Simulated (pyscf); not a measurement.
Addition across a multiple bond or ene-type step: H₂C=C=CH₂ (SMILES C=C=C) + HBr (SMILES Br) -> H₂C=C(CH₃)–Br (SMILES C=C(C)Br)

Gas phase, singlet surface, charge 0. Bonds broken: Br8–H9. Bonds formed: C1–H9, C2–Br8. Single points on ωB97X-D3(BJ)/def2-SVP structures (PySCF, gas phase). MP2 and CC: frozen core, UHF for open shells. ΔMP2 is the change of the MP2 total energy from the triple- to the quadruple-zeta basis.

Transition state (Å):

```xyz
9

C     -0.2961     1.0253    -0.4760
C     -0.5672    -0.0684     0.3296
C     -0.9041    -1.1587     0.9422
H     -1.1503     1.6736    -0.7099
H      0.4396     0.8633    -1.2743
H     -0.6375    -1.3591     1.9808
H     -1.4824    -1.8925     0.3630
Br     0.8699     1.3769     2.3156
H      0.3031     1.5519     0.4563
```

One imaginary mode, 1375i cm⁻¹; descent along it reached the two sides named, in the forms told below.

| bond | change | reactant side (Å) | saddle | product side |
|---|---|---|---|---|
| Br8–H9 | breaks | 1.426 | 1.952 | 2.8 |
| C1–H9 | forms | 2.556 | 1.227 | 1.097 |
| C2–Br8 | forms | 3.7 | 2.8 | 1.898 |

Electronic energies relative to the separated reactants (eV):

```json
[
 {"level": "ωB97X-D3(BJ)/def2-TZVP", "barrier": "1.42", "reaction energy": "-1.58", "reverse barrier": "3.00"},
 {"level": "PBE/def2-TZVP", "barrier": "1.13", "reaction energy": "-1.35", "reverse barrier": "2.48"},
 {"level": "r²SCAN/def2-TZVP", "barrier": "1.15", "reaction energy": "-1.43", "reverse barrier": "2.58"},
 {"level": "B3LYP-D3(BJ)/def2-TZVP", "barrier": "1.27", "reaction energy": "-1.35", "reverse barrier": "2.62"},
 {"level": "PBE0-D3(BJ)/def2-TZVP", "barrier": "1.22", "reaction energy": "-1.55", "reverse barrier": "2.77"},
 {"level": "M06-2X/def2-TZVP", "barrier": "1.43", "reaction energy": "-1.44", "reverse barrier": "2.88"},
 {"level": "ωB97M-D3(BJ)/def2-TZVP", "barrier": "1.45", "reaction energy": "-1.38", "reverse barrier": "2.83"},
 {"level": "HF/def2-TZVP", "barrier": "1.80", "reaction energy": "-1.18", "reverse barrier": "2.99"},
 {"level": "MP2/def2-QZVPP", "barrier": "1.56", "reaction energy": "-1.60", "reverse barrier": "3.16"},
 {"level": "CCSD/def2-TZVPP", "barrier": "1.72", "reaction energy": "-1.40", "reverse barrier": "3.12"},
 {"level": "CCSD(T)/def2-TZVPP", "barrier": "1.62", "reaction energy": "-1.43", "reverse barrier": "3.05"},
 {"level": "CCSD(T)/def2-TZVPP + ΔMP2(QZVPP)", "barrier": "1.57", "reaction energy": "-1.44", "reverse barrier": "3.00"}
]
```

With CCSD(T)/def2-TZVPP + ΔMP2(QZVPP) energies and thermal terms (ideal gas, 1 atm, RRHO with modes under 100 cm⁻¹ raised to 100, one conformer, R ln 2 for rigid chiral ones), in eV:

```json
[
 {"T (K)": "298", "ΔH‡": "1.54", "ΔG‡": "1.93", "ΔH": "-1.24", "ΔG": "-0.82"},
 {"T (K)": "600", "ΔH‡": "1.54", "ΔG‡": "2.31", "ΔH": "-1.26", "ΔG": "-0.39"},
 {"T (K)": "900", "ΔH‡": "1.56", "ΔG‡": "2.70", "ΔH": "-1.24", "ΔG": "+0.04"},
 {"T (K)": "1200", "ΔH‡": "1.58", "ΔG‡": "3.07", "ΔH": "-1.22", "ΔG": "+0.46"}
]
```

On the product side the descent keeps the saddle's mirror plane and ends with the methyl group at the top of its rotation barrier, not in a minimum, 0.11 eV over the lowest minimum found and 2.89 eV under the saddle at ωB97X-D3(BJ). The same reactants have a lower exit, to HC≡C–CH₃ + HBr (barrier +1.23 eV at ωB97M-D3(BJ), against +1.45 eV here). One saddle was located; it need not be the lowest between these sides. The CCSD(T) − MP2 part came from the unnamed code, without density fitting, on the same reference. The frozen core leaves the outer d or s,p core shells of the metals and heavy elements correlated in the MP2 and CC values, and def2-TZVPP describes them poorly, which can shift differences by a few kcal/mol. Elements up to Kr have no core potential and no relativistic terms here.
